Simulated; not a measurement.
Reactions of C2H2ClFO, SMILES `FC1OC1Cl`.

Calculated with an electronic-structure code (gas phase, PBE0-D4/def2-TZVP geometries, no zero-point term in ΔE). CCSD(T)/CBS is the MP2 limit (def2-TZVPP, def2-QZVPP) plus CCSD(T) − MP2 in def2-TZVPP, frozen cores. This one scheme is used for every species, atoms too. Functionals use def2-TZVPP. No spin–orbit coupling; open shells (•) take unrestricted orbitals. Spin–orbit coupling would lower the free atoms: a little for C, Cl, F, O.

```tsv
reaction	CCSD(T)/CBS(def2) (eV)
`F[C@H]1O[C@@H]1Cl` + H–F → `F[C@@H]1O[C@H]1F` + HCl	0.07
`F[C@H]1O[C@@H]1Cl` → 2 C• + Cl• + F• + 2 H• + O•	?
`F[C@H]1O[C@@H]1Cl` + H₂ → `ClC1CO1` + H–F	-0.86
`F[C@H]1O[C@@H]1Cl` + HCl → `Cl[C@H]1O[C@@H]1Cl` + H–F	-0.07
`F[C@H]1O[C@@H]1Cl` + H₂ → `FC1CO1` + HCl	-0.80
```

Fill in the missing values. (Best estimate.)

The calculation gave: `F[C@H]1O[C@@H]1Cl` → 2 C• + Cl• + F• + 2 H• + O•: +27.90 eV.

Largest T1 diagnostic: 0.013, for `F[C@@H]1O[C@H]1F`.

Wall times of runs on species here: PBE0-D4/def2-TZVP vibrational analysis (8 runs), 0.15 to 99 s each. They ran on 2 to 4 threads of various Arm Neoverse and Intel Xeon processors (where recorded). Some shared hosts; development build.
